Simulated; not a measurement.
A calculation on Ge (P6₃/mmc, No. 194; start mp-1091415; another form than the element's usual one) returned lattice constant a 4.066 Å, lattice parameter c 13.336 Å, equilibrium volume per atom 23.87 Å³/atom.

Which level of theory produced these numbers?
A) LDA
B) PBE
C) PBE-D3(BJ)
D) PBE-D4

B, PBE

The others give: LDA 3.967 Å, 13.018 Å, 22.17 Å³/atom; PBE-D4 4.018 Å, 13.195 Å, 23.06 Å³/atom; PBE-D3(BJ) 4.021 Å, 13.204 Å, 23.11 Å³/atom.

Unless a cell is named, each level is at its own relaxed cell (LDA 22.17, PBE 23.87, PBE-D3(BJ) 23.11, PBE-D4 23.06 Å³/atom).

Caveats: the relaxation could not lower the start's symmetry, so the cell can be a saddle point above a distorted one (LDA, PBE-D4, PBE-D3(BJ), PBE). The program's density-functional and Hartree–Fock values are scalar-relativistic unless marked +SOC, with PAW data made under PBE.

A start named mp-… is a Materials Project structure, which can be a computed phase never made.
